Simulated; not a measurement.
A nudged elastic band was laid between two geometries of C2H4FNO (9 atoms, charge 0, multiplicity 1).

These are results of RKS PBE/cc-pVDZ, not measurements.

| Item | Value |
| --- | --- |
| movable images | 7 |
| climbing image | yes |
| spring | 5.0 eV/Å² |
| optimiser | quadratic models (default) |
| start path | through a guess of the saddle point |
| force threshold | 0.03 eV/Å |
| iteration limit | 60 |
| end points | as typed, not relaxed |

First end point:

```xyz
9
Properties=species:S:1:pos:R:3
O -0.418 0.600 1.882
C -0.518 0.030 0.596
N 0.675 0.262 -0.170
C 0.763 -0.277 -1.323
F -0.380 -0.988 -1.746
H 0.412 1.078 1.876
H -1.355 0.450 0.076
H -0.643 -1.021 0.752
H 1.551 -0.182 -1.961
```

Last end point:

```xyz
9
Properties=species:S:1:pos:R:3
O -0.418 0.600 1.882
C -0.518 0.030 0.596
N 0.675 0.262 -0.170
C 0.969 1.466 -0.473
F 0.109 2.450 0.057
H 0.412 1.078 1.876
H -1.355 0.450 0.076
H -0.643 -1.021 0.752
H 1.788 1.758 -1.004
```

**Question.** What changes between the two ends?

**Answer.** No bond is made or broken. The dihedral O1–C2–N3–C4 goes from 175 to -65°.

**Question.** Give the energies along the band, and the barrier.

**Answer.** It did not converge within its limit. The highest image is number 8 of 0 to 8, 0.272 eV above the first end and 0.000 eV above the last; the last end lies 0.272 eV above the first. The band didn't meet its force threshold, so its energies are provisional: the largest band force was still 0.06 eV/Å, and over the last iterations the top stayed at 0.27 eV. Neighbouring images lie up to 1.8 Å apart, so the band is torn or far too coarse. The end points aren't both relaxed to the band's threshold either. Inner images lie below an end point, which means an intermediate or an end that isn't the lowest structure nearby.

```csv
image,path coordinate (Å),energy (eV),dihedral O1–C2–N3–C4 (°)
0,0.00,0.000,175
1,0.68,-0.448,154
2,1.35,-0.427,-178
3,2.03,-0.433,-163
4,2.70,-0.440,-134
5,3.38,-0.394,-106
6,4.05,-0.301,-82
7,4.73,-0.210,-80
8,6.51,0.272,-65
```

Run time: 17 min on 1 thread of Arm Neoverse V1 (shared host), peak memory 0.12 GiB.
